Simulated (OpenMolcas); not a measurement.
# CH5AlO (SMILES [CH3][AlH][OH]), step by step

Wanted: a single-point energy (HF/ANO-R0), then a single-point energy (CASSCF(2,2)/ANO-R1), then an energy scan (CASPT2(2,2)/ANO-R1), then an energy scan (SC-NEVPT2(2,2)/ANO-R1), then an energy scan (MC-PDFT[tPBE](2,2)/ANO-R1) of CH5AlO. 

The calculation is run with OpenMolcas 26.06.

### 1 Starting point

CH5AlO: 8 atoms, total charge 0, spin state singlet. As SMILES, `[CH3][AlH][OH]`. The shape is that of a PBE0-D4/def2-TZVP optimisation. This is one conformer, not always the lowest.

Bond lengths: C1–Al2 1.941 Å, Al2–O3 1.701 Å, C1–H4 1.095 Å, C1–H5 1.092 Å, C1–H6 1.095 Å, Al2–H7 1.589 Å, O3–H8 0.956 Å. Angles: C1–Al2–O3 117.6°, C1–Al2–H7 124.2°, O3–Al2–H7 118.3°, Al2–C1–H4 111.0°, Al2–C1–H5 111.9°, Al2–C1–H6 111.2°, Al2–O3–H8 122.5°, H4–C1–H5 107.9°, H4–C1–H6 106.4°, H5–C1–H6 108.2°.

### 2 A single-point energy at HF/ANO-R0 (sfX2C) (run 1)

File input.xyz:

```xyz
8

C     -0.777900     0.982200    -0.070900
Al     0.579700    -0.394200    -0.239900
O      0.544600    -1.676400     0.876800
H     -0.325100     1.954500     0.149300
H     -1.491400     0.755400     0.724300
H     -1.335700     1.105000    -1.004800
H      1.716800    -0.394500    -1.350200
H      1.181200    -2.389100     0.859500
```

File step1.input:

```
* CH5AlO Hartree-Fock

&GATEWAY
 Coord=input.xyz
 Basis=ANO-R0
 Group=NoSym

&SEWARD

&SCF
 PrOrbitals=0

&LOCALISATION
 Occupied
 Freeze
 Pipek-Mezey

&LOCALISATION
 FileOrb=$Project.LocOrb
 Virtual
 Pipek-Mezey
```

Command:

```
export MOLCAS_MEM=1860
pymolcas step1.input > step1.log
```

The log of the run:

```text
--- Start Module: gateway ---
[...]
--- Stop Module: gateway /rc=_RC_ALL_IS_WELL_ ---
[...]
      Basis functions           24
[...]
       Convergence after  13 Iterations
[...]
::    Total SCF energy                               -357.5572756933
[...]
      Total spin, S                                     0.0000000000
[...]
      Total electronic charge=   32.000000
      Total            charge=   -0.000000
[...]
      Dipole Moment (debye):
      Origin of the operator (angstrom)=    0.2460   -0.4103    0.1012
                   X= -3.9562E-01               Y= -1.3800E+00               Z=  1.5480E+00           Total=  2.1113E+00
      Quadrupole Moment (debye*angstrom):
[...]
--- Start Module: localisation ---
[...]
--- Stop Module: localisation /rc=_RC_ALL_IS_WELL_ ---
--- Start Module: localisation ---
[...]
--- Stop Module: localisation /rc=_RC_ALL_IS_WELL_ ---
[...]
```

It took 3.9 s on 1 thread of AMD EPYC 7R43 (Zen 3), shared host; peak memory 0.37 GiB.

### 3 A single-point energy at CASSCF(2,2)/ANO-R1 (sfX2C, RICD fitting) (run 2)

input.xyz is that of step 2.

File step2.input:

```
&GATEWAY
  Coord
  input.xyz
  Basis
  ANO-R0
  Group
  NoSym

&SEWARD

&RASSCF
  FileOrb
  $CurrDir/step1.LocOrb
  Alter
  2
  1 8 16
  1 17 19
  Spin
  1
  Nactel
  2 0 0
  Inactive
  15
  Ras2
  2
  OrbListing
  Nothing
>>> COPY $Project.RunFile RUNFIL1
>>> COPY $Project.RasOrb INPORB

&GATEWAY
  Coord
  input.xyz
  Basis
  ANO-R1
  Group
  NoSym
  RICD

&SEWARD
>>> COPY $Project.RunFile RUNFIL2

&EXPBAS

&RASSCF
  FileOrb
  $Project.ExpOrb
  Spin
  1
  Nactel
  2 0 0
  Inactive
  15
  Ras2
  2
  OrbListing
  Nothing
```

Command:

```
export MOLCAS_MEM=1860
pymolcas step2.input > step2.log
```

The log of the run:

```text
--- Start Module: gateway ---
[...]
--- Stop Module: gateway /rc=_RC_ALL_IS_WELL_ ---
[...]
      Basis functions           24
[...]
      Number of active orbitals                  2
[...]
      Spin quantum number                      0.0
[...]
      Active orbitals                            2
[...]
      Number of CSFs                             3
[...]
      Number of root(s) required                 1
[...]
      Convergence after 14 iterations
[...]
      printout of CI-coefficients larger than  0.05 for root  1
      energy=    -357.574284
      conf/sym  11     Coeff  Weight
             1  20   0.99400 0.98804
             3  02  -0.10937 0.01196
      Natural orbitals and occupation numbers for root  1
      sym 1:   1.976075   0.023925
      ************************************************************************************************************************
      *                                                    Final results                                                     *
[...]
::    RASSCF root number  1 Total energy:   -357.57428426
[...]
      Basis functions           71
[...]
--- Start Module: expbas ---
[...]
--- Stop Module: expbas /rc=_RC_ALL_IS_WELL_ ---
--- Start Module: rasscf ---
[...]
      Convergence after 17 iterations
[...]
      Natural orbitals and occupation numbers for root  1
      sym 1:   1.982075   0.017925
      ************************************************************************************************************************
      *                                                    Final results                                                     *
[...]
::    RASSCF root number  1 Total energy:   -358.15106110
[...]
      Total electronic charge=   32.000000
      Total            charge=   -0.000000
[...]
      Dipole Moment (debye):
      Origin of the operator (angstrom)=    0.2460   -0.4103    0.1012
                   X=  6.1330E-01               Y=  1.0950E-01               Z= -6.8683E-01           Total=  9.2729E-01
      Quadrupole Moment (debye*angstrom):
[...]
--- Stop Module: rasscf /rc=_RC_ALL_IS_WELL_ ---
[...]
```

It took 11 s on 1 thread of AMD EPYC 7R43 (Zen 3), shared host; peak memory 0.37 GiB.

### 4 The energy along one coordinate at CASPT2(2,2)/ANO-R1 (sfX2C, RICD fitting, ipea shift 0.25 Eh, pt2 variant SS) (run 3)

File step3.inp:

```
* CH5AlO CASPT2
>>> EXPORT MOLCAS_PRINT=2
>>> COPY $CurrDir/step2.RasOrb $Project.RasOrb
>>> ForEach K in (1, 2, 3, 4, 5, 6, 7, 8, 9)

&GATEWAY
  COORD=$CurrDir/point$K.xyz
  BASIS=ANO-R1
  GROUP=NoSym
  RICD

&SEWARD

&RASSCF
  FILEORB=$Project.RasOrb
  SPIN=1
  NACTEL=2 0 0
  INACTIVE=15
  RAS2=2
  ORBLISTING=Nothing

&CASPT2
  IMAGINARY=0.2
  FROZEN=7
>>> EndDo
```

Command:

```
export MOLCAS_MEM=1860
pymolcas step3.inp > step3.log
```

The log of the run:

```text
[...]
      Basis functions           71
[...]
      Number of active orbitals                  2
[...]
      Spin quantum number                      0.0
[...]
      Active orbitals                            2
[...]
      Number of CSFs                             3
[...]
      Number of root(s) required                 1
[...]
      Convergence after 12 iterations
[...]
      Natural orbitals and occupation numbers for root  1
      sym 1:   1.987839   0.012161
      ************************************************************************************************************************
      *                                                    Final results                                                     *
[...]
::    RASSCF root number  1 Total energy:   -358.13814807
[...]
::    CASPT2 Root  1     Total energy:   -358.52345428
[...]
      Convergence after 12 iterations
[...]
      Natural orbitals and occupation numbers for root  1
      sym 1:   1.982059   0.017941
      ************************************************************************************************************************
      *                                                    Final results                                                     *
[...]
      Convergence after 15 iterations
[...]
      Natural orbitals and occupation numbers for root  1
      sym 1:   1.804893   0.195107
      ************************************************************************************************************************
      *                                                    Final results                                                     *
[...]
      Convergence after 17 iterations
[...]
      Natural orbitals and occupation numbers for root  1
      sym 1:   1.613907   0.386093
      ************************************************************************************************************************
      *                                                    Final results                                                     *
[...]
      Convergence after 12 iterations
[...]
      Natural orbitals and occupation numbers for root  1
      sym 1:   1.354249   0.645751
      ************************************************************************************************************************
      *                                                    Final results                                                     *
[...]
::    RASSCF root number  1 Total energy:   -357.98423907
[...]
::    CASPT2 Root  1     Total energy:   -358.34152342
[...]
      Convergence after 11 iterations
[...]
::    RASSCF root number  1 Total energy:   -357.97935116
[...]
::    CASPT2 Root  1     Total energy:   -358.33411259
[...]
```

It took 72 s on 1 thread of AMD EPYC 7R43 (Zen 3), shared host; peak memory 0.081 GiB.

The scan, from its lowest point:

```tsv
H8–O3 (Å)	energy (kJ/mol)
0.860	34.0
0.956	0.0
1.051	19.9
1.195	96.0
1.386	218.6
1.625	351.4
1.912	454.0
2.294	511.6
2.867	531.1
```

### 5 The energy along one coordinate at SC-NEVPT2(2,2)/ANO-R1 (sfX2C, RICD fitting, pt2 variant SC-NEVPT2) (run 4)

File step4.input:

```
>>> COPY $CurrDir/step2.RasOrb $Project.RasOrb
>>> ForEach K in (1, 2, 3, 4, 5, 6, 7, 8, 9)

&gateway
  coord=$CurrDir/point$K.xyz
  basis=ANO-R1
  group=NoSym
  ricd

&seward

&rasscf
  fileorb=$Project.RasOrb
  spin=1
  nactel=2 0 0
  inactive=15
  ras2=2
  orblisting=Nothing

&caspt2
  sc-nevpt2
  frozen=7
>>> EndDo
```

Command:

```
export MOLCAS_MEM=1860
pymolcas step4.input > step4.log
```

The log of the run:

```text
[...]
      Basis functions           71
[...]
      Number of active orbitals                  2
[...]
      Spin quantum number                      0.0
[...]
      Active orbitals                            2
[...]
      Number of CSFs                             3
[...]
      Number of root(s) required                 1
[...]
      Convergence after 12 iterations
[...]
      printout of CI-coefficients larger than  0.05 for root  1
      energy=    -358.138148
      conf/sym  11     Coeff  Weight
             1  20   0.99696 0.99392
             3  02  -0.07798 0.00608
      Natural orbitals and occupation numbers for root  1
      sym 1:   1.987839   0.012161
      ************************************************************************************************************************
      *                                                    Final results                                                     *
[...]
::    RASSCF root number  1 Total energy:   -358.13814807
[...]
      E2 (Variational):          -0.3850640914
[...]
::    SC-NEVPT2 Root  1     Total energy:   -358.52314099
[...]
      Convergence after 12 iterations
[...]
      Natural orbitals and occupation numbers for root  1
      sym 1:   1.982059   0.017941
      ************************************************************************************************************************
      *                                                    Final results                                                     *
[...]
      Convergence after 15 iterations
[...]
      Natural orbitals and occupation numbers for root  1
      sym 1:   1.804893   0.195107
      ************************************************************************************************************************
      *                                                    Final results                                                     *
[...]
      Convergence after 17 iterations
[...]
      Natural orbitals and occupation numbers for root  1
      sym 1:   1.613907   0.386093
      ************************************************************************************************************************
      *                                                    Final results                                                     *
[...]
      Convergence after 12 iterations
[...]
::    RASSCF root number  1 Total energy:   -357.98423907
[...]
::    SC-NEVPT2 Root  1     Total energy:   -358.33773851
[...]
      Convergence after 11 iterations
[...]
::    RASSCF root number  1 Total energy:   -357.97935116
[...]
      E2 (Variational):          -0.3511694927
[...]
      Reference weight:           0.89420
[...]
::    SC-NEVPT2 Root  1     Total energy:   -358.33052065
[...]
```

Run time: 66 s. Hardware: 1 thread of AMD EPYC 7R43 (Zen 3), shared host; peak memory 0.081 GiB.

The scan, from its lowest point:

```tsv
H8–O3 (Å)	energy (kJ/mol)
0.860	36.6
0.956	0.0
1.051	17.7
1.195	92.1
1.386	216.4
1.625	355.5
1.912	464.0
2.294	523.3
2.867	542.3
```

### 6 The energy along one coordinate at MC-PDFT[tPBE](2,2)/ANO-R1 (sfX2C, RICD fitting) (run 5)

File step5.input:

```
* CH5AlO MC-PDFT
>>> EXPORT MOLCAS_PRINT=2
>>> COPY $CurrDir/step2.RasOrb $Project.RasOrb
>>> ForEach K in (1, 2, 3, 4, 5, 6, 7, 8, 9)
&gateway
coord
$CurrDir/point$K.xyz
basis
ANO-R1
group
NoSym
ricd
&seward
&rasscf
fileorb
$Project.RasOrb
spin
1
nactel
2 0 0
inactive
15
ras2
2
orblisting
Nothing
&mcpdft
ksdft
T:PBE
>>> EndDo
```

Command:

```
export MOLCAS_MEM=1860
pymolcas step5.input > step5.log
```

The log of the run:

```text
--- Start Module: gateway ---
[...]
      Basis functions           71
[...]
      Number of active orbitals                  2
[...]
      Spin quantum number                      0.0
[...]
      Active orbitals                            2
[...]
      Number of CSFs                             3
[...]
      Number of root(s) required                 1
[...]
      Convergence after 12 iterations
[...]
      printout of CI-coefficients larger than  0.05 for root  1
      energy=    -358.138148
      conf/sym  11     Coeff  Weight
             1  20   0.99696 0.99392
             3  02  -0.07798 0.00608
      Natural orbitals and occupation numbers for root  1
      sym 1:   1.987839   0.012161
      ************************************************************************************************************************
      *                                                    Final results                                                     *
[...]
::    RASSCF root number  1 Total energy:   -358.13814807
[...]
::    MCPDFT root number  1 Total energy:   -359.02846928
[...]
      Convergence after 12 iterations
[...]
      Natural orbitals and occupation numbers for root  1
      sym 1:   1.982059   0.017941
      ************************************************************************************************************************
      *                                                    Final results                                                     *
[...]
      Convergence after 15 iterations
[...]
      Natural orbitals and occupation numbers for root  1
      sym 1:   1.804893   0.195107
      ************************************************************************************************************************
      *                                                    Final results                                                     *
[...]
      Convergence after 17 iterations
[...]
      Natural orbitals and occupation numbers for root  1
      sym 1:   1.613907   0.386093
      ************************************************************************************************************************
      *                                                    Final results                                                     *
[...]
      Convergence after 12 iterations
[...]
::    RASSCF root number  1 Total energy:   -357.98423907
[...]
::    MCPDFT root number  1 Total energy:   -358.84470481
[...]
      Convergence after 11 iterations
[...]
::    RASSCF root number  1 Total energy:   -357.97935116
[...]
      Total electronic charge=   32.000000
      Total            charge=   -0.000000
[...]
::    MCPDFT root number  1 Total energy:   -358.83638109
[...]
```

Wall time 63 s (1 thread of AMD EPYC 7R43 (Zen 3), shared host); peak memory 0.081 GiB.

The scan, from its lowest point:

```tsv
H8–O3 (Å)	energy (kJ/mol)
0.860	37.4
0.956	0.0
1.051	15.5
1.195	85.1
1.386	202.7
1.625	338.4
1.912	452.2
2.294	519.9
2.867	541.7
```

### 7 What came out

| quantity | value |
| --- | --- |
| run 1, HF/ANO-R0: total energy | -357.55728 Eh |
| run 1, HF/ANO-R0: dipole moment | 2.11 D |
| run 1, HF/ANO-R0: HOMO energy | -11.66 eV |
| run 1, HF/ANO-R0: LUMO energy | 1.65 eV |
| run 1, HF/ANO-R0: HOMO–LUMO gap | 13.32 eV |
| run 2, CASSCF(2,2)/ANO-R1: total energy | -358.15106 Eh |
| run 2, CASSCF(2,2)/ANO-R1: dipole moment (CASSCF density) | 0.93 D |
| run 3, CASPT2(2,2)/ANO-R1: lowest energy of the scan | -358.53639 Eh |
| run 4, SC-NEVPT2(2,2)/ANO-R1: lowest energy of the scan | -358.53707 Eh |
| run 5, MC-PDFT[tPBE](2,2)/ANO-R1: lowest energy of the scan | -359.04272 Eh |

Mulliken charges (run 2, CASSCF(2,2)/ANO-R1) run from -0.75 on O3 to +1.14 on Al2; they depend strongly on the basis.
